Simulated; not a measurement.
Input:

Input:
```yaml
crystal:
  periodic: [false, false, false]
  atoms:
    - {symbol: C, position_ang: [-0.15952218, -0.03944092, 0.02646502]}
    - {symbol: Cl, position_ang: [1.63566395, 0.08665579, 0.05599141]}
    - {symbol: H, position_ang: [-0.44855905, -0.65731602, -0.82188543]}
    - {symbol: H, position_ang: [-0.47347450, -0.40265151, 0.94702823]}
    - {symbol: H, position_ang: [-0.50202005, 1.01135363, -0.16968226]}
basis:
  gaussian:
    orbitals: def2-TZVP
hamiltonian:
  xc: b3lyp
  dispersion: d3bj
total_charge: -1
magnetization: {spin_polarized: true, initial_magnetization: 1}
relax: {f_tol: 0.002, max_steps: 150}
```

Task: Which total energy does the run end on?

Result: -500.15598 Eh (B3LYP-D3(BJ)/def2-TZVP). The C–Cl bond breaks during the relaxation, so this is the energy of a loose complex of a methyl radical and a chloride ion (Mulliken charge on Cl: -0.87 e). The basis has 86 functions.
